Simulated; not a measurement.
The same path of BH7Si (9 atoms, charge 0, multiplicity 1) was run twice with different band settings. Lost on the way: Si5–H9.

All numbers below come from RKS B3LYP-D4/def2-TZVP.

Relaxed end points:

```xyz
9
Properties=species:S:1:pos:R:3
B -0.094 -0.062 0.308
H 0.561 0.731 0.913
H 0.588 -0.698 -0.470
H -1.140 0.247 -0.176
Si 0.190 -2.200 0.828
H -0.381 -2.875 -0.349
H 1.654 -2.287 0.950
H -0.398 -2.834 2.037
H -0.505 -0.813 1.289
```

```xyz
9
Properties=species:S:1:pos:R:3
B -0.112 -0.370 0.181
H 0.147 0.651 0.999
H 0.691 -0.070 -0.646
H -1.269 -0.121 0.036
Si 0.139 -2.304 0.757
H -0.297 -3.129 -0.394
H 1.551 -2.648 1.065
H -0.679 -2.683 1.937
H 0.306 -0.114 1.395
```

Common settings: movable images 7; climbing image yes; optimiser quadratic models (default); start path through a guess of the saddle point; force threshold 0.05 eV/Å; iteration limit 60; end points relaxed.

| run | spring |
| --- | --- |
| 1 | 5.0 eV/Å² |
| 2 | 0.1 eV/Å² |

(1) What does each run give, and how far can it be trusted?

## Answers

(1) Run 1: converged after 14 iterations, highest image 0.447 eV above the first end. A vibrational analysis at the climbing image gives one clearly imaginary mode, 704i cm⁻¹: a first-order saddle point.
Run 2: converged after 14 iterations, highest image 0.447 eV above the first end. Another band between the same ends (7 images) ends at a top of the same energy, where a vibrational analysis finds 1 clearly imaginary mode.
The orbitals stay closed-shell, which can raise the energy where a bond breaks towards radicals; this wasn't checked here.

Wall times: B3LYP-D4/def2-TZVP relaxation (2 runs, 9 atoms), 9.8 to 11 s each; B3LYP-D4/def2-TZVP vibrational analysis, 22 s; B3LYP-D4/def2-TZVP path search (2 runs, 9 atoms), 62 to 71 s each. They ran on 4 threads of Intel Xeon Platinum 8488C (Sapphire Rapids). The times give a sense of scale, and aren't a controlled comparison. The hosts were shared with other jobs. The program was a development build.
